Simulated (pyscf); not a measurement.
# Four-centre exchange: HC≡CH (SMILES C#C) + H₂O (SMILES O) → HC≡CH (SMILES C#C) + H₂O (SMILES O)

Gas phase, singlet surface, charge 0. Bonds broken: C1–H6, H3–O5. Bonds formed: C1–H3, O5–H6. Optimised with ωB97X-D3(BJ)/def2-SVP in PySCF. MP2 and CC: frozen core, UHF for open shells. ΔMP2 is the change of the MP2 total energy from the triple- to the quadruple-zeta basis.

Transition state (Å):

```xyz
7

C     -1.3147    -0.0892    -0.0569
C     -2.3938    -0.0923     0.5228
H      0.2008    -0.6112    -0.4864
H     -3.3478    -0.0998     1.0250
O      0.8840    -0.0192    -1.1009
H     -0.0787     0.4889    -1.0011
H      1.4612     0.4286    -0.4570
```

One imaginary mode, 1795i cm⁻¹; descent along it reached the two sides named.

```tsv
bond	change	reactant side (Å)	saddle	product side
C1–H6	breaks	1.085	1.659	3.5
H3–O5	breaks	0.966	1.093	2.111
C1–H3	forms	3.5	1.659	1.085
O5–H6	forms	2.111	1.093	0.966
```

Electronic energies relative to the separated reactants (kcal/mol):

```
level                             barrier  reaction energy  reverse barrier
--------------------------------  -------  ---------------  ---------------
ωB97X-D3(BJ)/def2-TZVP               59.9              0.0             59.9
PBE/def2-TZVP                        51.4              0.0             51.4
r²SCAN/def2-TZVP                     54.9              0.0             54.9
B3LYP-D3(BJ)/def2-TZVP               58.0              0.0             58.0
PBE0-D3(BJ)/def2-TZVP                55.6              0.0             55.6
M06-2X/def2-TZVP                     58.8              0.0             58.8
ωB97M-D3(BJ)/def2-TZVP               58.0              0.0             58.0
HF/def2-TZVP                         76.8              0.0             76.8
MP2/def2-QZVPP                       60.2              0.0             60.2
CCSD/def2-TZVPP                      64.3              0.0             64.3
CCSD(T)/def2-TZVPP                   61.1              0.0             61.1
CCSD(T)/def2-TZVPP + ΔMP2(QZVPP)     61.8              0.0             61.8
```

With CCSD(T)/def2-TZVPP + ΔMP2(QZVPP) energies and thermal terms (ideal gas, 1 atm, RRHO with modes under 100 cm⁻¹ raised to 100, one conformer, R ln 2 for rigid chiral ones), in kcal/mol:

```json
[
 {"T (K)": "298", "ΔH‡": "59.6", "ΔG‡": "67.5", "ΔH": "0.0", "ΔG": "0.0"},
 {"T (K)": "600", "ΔH‡": "59.4", "ΔG‡": "75.7", "ΔH": "0.0", "ΔG": "0.0"},
 {"T (K)": "900", "ΔH‡": "59.6", "ΔG‡": "83.8", "ΔH": "0.0", "ΔG": "0.0"},
 {"T (K)": "1200", "ΔH‡": "60.1", "ΔG‡": "91.8", "ΔH": "0.0", "ΔG": "0.0"}
]
```

One saddle was located; it need not be the lowest between these sides. The CCSD(T) − MP2 part came from the unnamed code, without density fitting, on the same reference.
